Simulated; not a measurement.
in.yaml

```yaml
crystal:
  periodic: [false, false, false]
  atoms:
    - {symbol: C, position_ang: [0.000000, 0.000000, -0.546260]}
    - {symbol: Na, position_ang: [0.000000, 0.000000, -2.736480]}
    - {symbol: H, position_ang: [0.000000, 0.000000, 3.282740]}
basis:
  gaussian: {orbitals: cc-pVDZ}
magnetization: {spin_polarized: true, initial_magnetization: 2}
correlation: {method: bccd, electrons: valence}
scf: {lower_state_search: full}
```

```sh
$ dft run in.yaml --threads 1 --pin off --events-out ev --progress --plain --max-ram 2393MiB
```

Problem. Roughly how long does this take on 1 thread of Arm Neoverse V2, shared host, and how much host memory?

Solution. 7.5 s wall and 0.15 GiB.

```
343 factors; integrals over basis functions are off by at most 4.6e-4 eV
mean field evaluation 1: about -5438.5181 eV, gradient 1.0e1 eV
mean field evaluation 2: about -5438.5299 eV, gradient 1.0e1 eV
mean field evaluation 4: about -5439.3512 eV, gradient 6.7e0 eV
mean field evaluation 8: about -5440.1352 eV, gradient 1.5e0 eV
mean field evaluation 16: about -5442.7833 eV, gradient 2.2e-2 eV
mean field evaluation 32: about -5443.4859 eV, gradient 8.8e-4 eV
mean field evaluation 64: about -5440.1815 eV, gradient 2.6e-1 eV
mean field evaluation 96: about -5443.4865 eV, gradient 7.1e-2 eV
mean field evaluation 128: about -5430.9521 eV, gradient 2.0e1 eV
mean field evaluation 160: about -5442.0540 eV, gradient 5.2e-1 eV
...
mean field -5444.54547532 eV, -200.0833557726 hartree, gradient 5.0e-6 eV, S^2 3.002870; 29 other end points of the search recorded, 0 dependent functions left out
determinant -5444.54547532 eV, -200.0833557726 hartree, with singles and doubles -5446.98634545 eV, -200.1730560953 hartree
determinant -5443.48592462 eV, -200.0444180025 hartree, with singles and doubles -5446.11052624 eV, -200.1408703330 hartree
determinant -5443.42150302 eV, -200.0420505523 hartree, with singles and doubles -5446.10858053 eV, -200.1407988295 hartree
determinant -5443.41031317 eV, -200.0416393331 hartree, with singles and doubles -5446.11201476 eV, -200.1409250350 hartree
determinant -5442.78336349 eV, -200.0185993572 hartree, with singles and doubles -5445.40322511 eV, -200.1148774960 hartree
determinant -5442.53457593 eV, -200.0094565829 hartree, with singles and doubles -5444.61045930 eV, -200.0857438897 hartree
determinant -5442.28838321 eV, -200.0004091675 hartree, with singles and doubles -5445.41282944 eV, -200.1152304487 hartree
determinant -5442.01613926 eV, -199.9904043867 hartree, with singles and doubles -5445.00656314 eV, -200.1003004372 hartree
determinant -5441.81814735 eV, -199.9831283181 hartree, with singles and doubles -5444.05172949 eV, -200.0652109481 hartree
determinant -5441.69030791 eV, -199.9784303055 hartree, with singles and doubles -5444.72934932 eV, -200.0901130174 hartree
determinant -5441.62587974 eV, -199.9760626141 hartree, with singles and doubles -5444.19002592 eV, -200.0702932479 hartree
determinant -5440.18572834 eV, -199.9231380260 hartree, with singles and doubles -5443.94405356 eV, -200.0612539304 hartree
determinant -5444.54547532 eV, -200.0833557726 hartree, with singles and doubles -5447.00667587 eV, -200.1738032247 hartree
determinant -5443.48592462 eV, -200.0444180025 hartree, with singles and doubles -5446.09381723 eV, -200.1402562881 hartree
determinant -5443.42150302 eV, -200.0420505523 hartree, with singles and doubles -5446.06890591 eV, -200.1393408139 hartree
determinant -5443.41031317 eV, -200.0416393331 hartree, with singles and doubles -5446.07386045 eV, -200.1395228899 hartree
determinant -5442.78336349 eV, -200.0185993572 hartree, with singles and doubles -5445.41004617 eV, -200.1151281652 hartree
determinant -5442.53457593 eV, -200.0094565829 hartree, with singles and doubles -5444.61407070 eV, -200.0858766063 hartree
determinant -5442.28838321 eV, -200.0004091675 hartree, with singles and doubles -5445.40097386 eV, -200.1147947640 hartree
determinant -5442.01613926 eV, -199.9904043867 hartree, with singles and doubles -5444.99653358 eV, -200.0999318580 hartree
determinant -5441.81814735 eV, -199.9831283181 hartree, with singles and doubles -5444.03456486 eV, -200.0645801593 hartree
determinant -5441.69030791 eV, -199.9784303055 hartree, with singles and doubles -5444.71984862 eV, -200.0897638732 hartree
determinant -5441.62587974 eV, -199.9760626141 hartree, with singles and doubles -5444.19678944 eV, -200.0705418027 hartree
2 core orbitals not correlated: weight in the atoms' cores, before any rotation towards them, 1.000 or more for the frozen orbitals, at most 0.000 for the correlated occupied ones
reference -5444.54547532 eV, -200.0833557726 hartree; 8, 6 occupied and 27, 29 virtual orbitals, 343 factors
second order -1.98715734 eV of doubles, -0.00000000 eV of singles
...
cycle   5  -2.45772049 eV  change   -5.2e-5 eV  update   1.8e-4
cycle   6  -2.45773208 eV  change   -1.2e-5 eV  update   1.3e-4
cycle   7  -2.45773100 eV  change    1.1e-6 eV  update   1.1e-4
cycle   8  -2.45774267 eV  change   -1.2e-5 eV  update   8.9e-5
cycle   9  -2.45773485 eV  change    7.8e-6 eV  update   7.1e-5
cycle  10  -2.45772856 eV  change    6.3e-6 eV  update   5.2e-5
cycle  11  -2.45773634 eV  change   -7.8e-6 eV  update   3.7e-5
cycle  12  -2.45774374 eV  change   -7.4e-6 eV  update   2.9e-5
cycle  13  -2.45774751 eV  change   -3.8e-6 eV  update   2.4e-5
cycle  14  -2.45774491 eV  change    2.6e-6 eV  update   1.7e-5
Total energy: -5447.00322023 eV, -200.1736762322 hartree
```
